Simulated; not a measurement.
Consider the hydrogenolysis of a C–C bond: `N#CC=C=O` + H₂ → `C=C=O` + `C#N`.

Gas-phase electronic energies from the program, PBE0-D4/def2-TZVP geometries. CBS: MP2 limit from def2 TZ/QZ plus the TZ coupled-cluster correction, frozen cores. This one scheme is used for every species. DFT in def2-TZVPP. B3LYP here is the variant with VWN-RPA as its local correlation; programs differ in this.

```csv
level,ΔE (kcal/mol),difference from CCSD(T)/CBS
revPBE-D4,-4.0,5.1
B97M-V,-6.7,2.4
PBE-QIDH,-7.5,1.6
PBE0,-7.1,2.0
B3LYP,-8.3,0.8
r2SCAN0,-7.3,1.8
RPA@PBE/def2-TZVPP,-8.9,0.2
MP2/def2-SVP,-5.7,3.4
CCSD(T)/def2-SVP,-7.6,1.5
SCS-MP2/def2-QZVPP,-8.1,1.0
CCSD(T)/CBS,-9.1,0
```

Largest T1 diagnostic among the species: 0.017.

From BLYP to BHLYP (50 % exact exchange), in def2-TZVPP and without D4, ΔE moves by −2.3 kcal/mol. At CCSD(T), def2-SVP lies +1.5 kcal/mol from the extrapolated value and def2-TZVPP +0.2 kcal/mol.

CCSD(T)/CBS has its own doubt, a few kJ/mol and more with outer-core shells, so smaller differences from it don't rank the levels.

Wall times of runs on species here (2 to 6 atoms): CCSD(T)/def2-SVP single point (4 runs), 0.1 to 1.1 s each; PBE0-D4/def2-TZVP vibrational analysis (4 runs), 0.15 to 32 s each. They ran on 2 to 4 threads of Arm Neoverse V1 (where recorded). Some hosts were shared, so the times are rough. The program was a development build.
